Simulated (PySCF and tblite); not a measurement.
Values are calculated unless marked as measured or tabulated.
C3H4O2, numbered as in [CH2:1]=[CH:2][O:3][CH:4]=[O:5].

Free energies: CAM-B3LYP-D3(BJ)/def2-TZVP (IEF-PCM, chloroform) on GFN2-xTB structures plus GFN2-xTB thermal terms, symmetry and mirror images included. Conformers within 3 kcal/mol (GFN2-xTB free energy) were kept, 10 at most. Programs: PySCF with density fitting and tblite.

Torsions listed: C1–C2–O3–C4, C2–O3–C4–O5.

```csv
conformer,shape,symmetry
1,"180°, 0°",Cs
2,"0°, 0°",Cs
```

Which of these conformers is the most populated at 298.15 K, and with what share?

Conformer 1, about 99 %.

Give the DFT energies and free energies relative to the lowest, and all weights.


```json
{"conformer": "1", "shape": "180°, 0°", "E(DFT) kcal/mol": "0.00", "G(298.15 K) kcal/mol": "0.00", "weight %": "99.4"}
{"conformer": "2", "shape": "0°, 0°", "E(DFT) kcal/mol": "3.08", "G(298.15 K) kcal/mol": "3.08", "weight %": "0.6"}
```

How does its share change from 150 K to 400 K?

From 100 % to 98 %; the mixing entropy goes from 0.00 to 0.19 cal/(mol K).

The run behind this (9 atoms in its input) took 2.4 min of wall time on one thread of Arm Neoverse N1. The host was shared, so the time is rough.
